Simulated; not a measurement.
in.yaml

```yaml
crystal:
  periodic: [false, false, false]
  atoms:
    - {symbol: C, position_ang: [0.000000, -0.791461, 1.828783]}
    - {symbol: Ge, position_ang: [0.000000, 0.259438, 0.447116]}
    - {symbol: Cl, position_ang: [0.000000, -0.245771, -1.618173]}
    - {symbol: H, position_ang: [0.000000, -0.621301, 2.902599]}
basis:
  gaussian: {orbitals: cc-pVDZ}
correlation: {active_space: {ras: {orbitals: [8, 0, 36], electrons: 16, max_holes: 2, max_particles: 2}, fixed_orbitals: true}}
scf: {lower_state_search: off}
```

```sh
$ dft run in.yaml --threads 1 --pin off --events-out ev --progress --plain --max-ram 2393MiB
```

Log:

```
these checks for a lower state are left out or cut short: stability, starts, cluster_reference, orbital_swaps, neighbouring_geometries, increment
700 factors; integrals over basis functions are off by at most 6.9e-4 eV
mean field evaluation 1: about -70016.6772 eV, gradient 2.7e1 eV
mean field evaluation 2: about -70016.6842 eV, gradient 2.7e1 eV
mean field evaluation 4: about -70019.3589 eV, gradient 2.9e0 eV
mean field evaluation 8: about -70019.4985 eV, gradient 1.5e-1 eV
mean field -70019.49921197 eV, -2573.1691351186 hartree, gradient 3.5e-6 eV, S^2 0.000000; 0 other end points of the search recorded, 0 dependent functions left out
reference -70019.49921197 eV, -2573.1691351186 hartree; 28, 28 occupied and 36, 36 virtual orbitals, 700 factors
state -70028.54061340 eV, -2573.5014004926 hartree
Total energy: -70028.54061340 eV, -2573.5014004926 hartree
Checks for a lower state left out: stability, starts, cluster_reference, orbital_swaps, neighbouring_geometries, increment
```

Ran on 1 thread of Intel Xeon 6975P-C, shared host: 2.4 s wall, 0.14 GiB peak host memory.
